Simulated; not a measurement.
A run for the program: R-CCSD(T)/aug-cc-pVTZ on CH2O (SMILES C=O).

Input:
```yaml
crystal:
  periodic: [false, false, false]
  atoms:
    - {symbol: C, position_ang: [-0.38907432, 0.41972449, 3.21131316]}
    - {symbol: O, position_ang: [-0.47166722, -0.77692420, 3.15020069]}
    - {symbol: H, position_ang: [-1.28265088, 1.06747595, 3.27483332]}
    - {symbol: H, position_ang: [0.58541601, 0.94172355, 3.21160048]}
basis:
  gaussian:
    orbitals: aug-cc-pVTZ
magnetization: {spin_polarized: false}
correlation: {method: ccsd_t, electrons: outside_noble_gas}
scf: {lower_state_search: off}
```

The head of its log:

```
WARN dft: RAYON_NUM_THREADS=1 ignored (pool sized by the plan → 1); use --threads N
Functional definition: HF
these checks for a lower state are left out or cut short: stability, starts, cluster_reference, orbital_swaps, neighbouring_geometries, increment
integrals: 0.28 GiB planned
805 factors; integrals over basis functions are off by at most 1.3e-3 eV
mean field: 0.23 GiB planned
mean field evaluation 1: about -3097.7668 eV, gradient 3.2e1 eV
mean field evaluation 2: about -3097.7671 eV, gradient 3.2e1 eV
mean field evaluation 4: about -3099.7347 eV, gradient 2.3e0 eV
mean field evaluation 8: about -3099.7613 eV, gradient 1.4e-1 eV
mean field -3099.76137391 eV, -113.9141293973 hartree, gradient 2.2e-6 eV, S^2 0.000000; 0 other end points of the search recorded, 0 dependent functions left out
2 core orbitals not correlated
reference -3099.76137391 eV, -113.9141293973 hartree; 6, 6 occupied and 130, 130 virtual orbitals, 805 factors
```

Question: Give the final energy of this run.

Answer: -114.3428 hartree (reference determinant -113.9141, T1 diagnostic 0.015).
